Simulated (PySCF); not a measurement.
Isomers of C3H4ClF, one GFN2-xTB conformer each. Single-point energies are computed at CAM-B3LYP/def2-SVPD (PySCF, gas phase, no added dispersion term), electronic only.

| SMILES | GFN2-xTB relative energy (kJ/mol) |
| --- | --- |
| C=C[C@H](F)Cl | 40.0 |
| C/C(F)=C\Cl | 0.0 |
| F/C=C/CCl | 26.0 |

Conformers: `[CH2:1]=[CH:2][C@H:3]([F:4])[Cl:5]` with C1–C2–C3–F4 9°; `[F:1]/[CH:2]=[CH:3]/[CH2:4][Cl:5]` with C2–C3–C4–Cl5 -107°.

**Question.** What does CAM-B3LYP/def2-SVPD give for the same structures?

**Answer.** 
| SMILES | CAM-B3LYP/def2-SVPD E (Eh) | CAM-B3LYP/def2-SVPD (kJ/mol) | GFN2-xTB (kJ/mol) | point group |
| --- | --- | --- | --- | --- |
| C/C(F)=C\Cl | -676.37883 | 0.0 | 0.0 | Cs |
| F/C=C/CCl | -676.37377 | 13.3 | 26.0 | C1 |
| C=C[C@H](F)Cl | -676.37339 | 14.3 | 40.0 | C1 |

Both levels put the same isomer lowest; measured from each level's own lowest isomer, the values differ by up to 25.7 kJ/mol (C=C[C@H](F)Cl: 40.0 against 14.3). Neighbours about 10 kJ/mol apart or less (F/C=C/CCl and C=C[C@H](F)Cl) can change places with a better method, another conformer or zero-point energy.

**Question.** Which frontier levels, dipoles and rotational constants go with these structures?

**Answer.** 
```
       SMILES  HOMO (eV, CAM-B3LYP/def2-SVPD)  LUMO (eV)  dipole (D)      A, B, C (MHz)
  C/C(F)=C\Cl                           -8.55       1.11        0.92   8986, 2272, 1834
    F/C=C/CCl                           -9.23       0.49        1.95  14752, 1514, 1451
C=C[C@H](F)Cl                           -9.61       0.25        2.16   6792, 2838, 2241
```

**Question.** As an exercise, what shares would exp(−E/RT) give at 500 K from these electronic energies alone (no entropy, no degeneracies)?

**Answer.** RT = 4.157 kJ/mol: C/C(F)=C\Cl 93.2 %, F/C=C/CCl 3.8 %, C=C[C@H](F)Cl 3.0 %.

Time and hardware: 3 timed runs behind this (TDDFT CAM-B3LYP/def2-SVPD; inputs of 9 atoms) took 11 to 22 s of wall time each, on one thread of Arm Neoverse N1 or Arm Neoverse V2 (where recorded). Some hosts were shared with other jobs, which can slow a run.
